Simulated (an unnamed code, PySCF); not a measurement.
Gas-phase reaction (SMILES): C#C (C2H2) [acetylene] -> [C]#C + H atom; the C-H bond at the site shown breaks (other sites are not compared here).

Each molecule is optimised on its own at B3LYP-D3(BJ)/def2-TZVP (unnamed code). Cores are frozen in the correlated levels unless marked. UHF or UKS for open shells. No spin-orbit coupling. Non-relativistic. CBS marks a two-point X^-3 extrapolation of the correlation energy; Hartree-Fock from the larger set. Markedly spin-contaminated UHF reference, which strains HF, MP2 and, less, CCSD(T): [C]#C. High T1 diagnostic, so coupled cluster is less sure: [C]#C. Thermal terms are rigid-rotor harmonic-oscillator values from B3LYP-D3(BJ) frequencies (PySCF) at 298.15 K and 1 atm. 1 Eh = 627.5095 kcal/mol. Atoms have translation alone.

```tsv
species	E, CCSD(T)/CBS(def2-TZVPPD,def2-QZVPPD) (unnamed code) (Eh)	E, PBE0-D4/def2-TZVPD (unnamed code + dftd4) (Eh)	H - E (Eh)
C#C (C2H2)	-77.22149	-77.25734	0.03061
[C]#C	-76.49826	-76.53701	0.01819
H atom	-0.49998	-0.50104	0.00236
```

Problem. Work out ΔE and ΔH at 298.15 K at the first level, then ΔH at the second.

Solution. 
1. ΔE = [(-76.49826) + (-0.49998)] - [(-77.22149)] = 0.22325 Eh = 140.1 kcal/mol at CCSD(T)/CBS(def2-TZVPPD,def2-QZVPPD).
2. The terms H - E add up to -0.01006 Eh, so ΔH = (0.22325 + (-0.01006))×627.5095 = 133.8 kcal/mol.
3. At PBE0-D4/def2-TZVPD the same steps give ΔE = 137.6 and ΔH = 131.3 kcal/mol, a shift of -2.5 from the first level.
4. Tabulated enthalpies of formation (C#C (C2H2) 54.6 kcal/mol, ATcT 1.112; [C]#C 135.1 kcal/mol, G2/97 table; H atom 52.1 kcal/mol, ATcT 1.112) give ΔH = 132.6, so the errors are +1.2 and -1.3 kcal/mol; the tables hold anharmonic motion, scalar relativity, spin-orbit effects, which both levels lack, and core correlation, which the frozen-core level lacks. G2/97 and CRC values are older and not checked against later work.
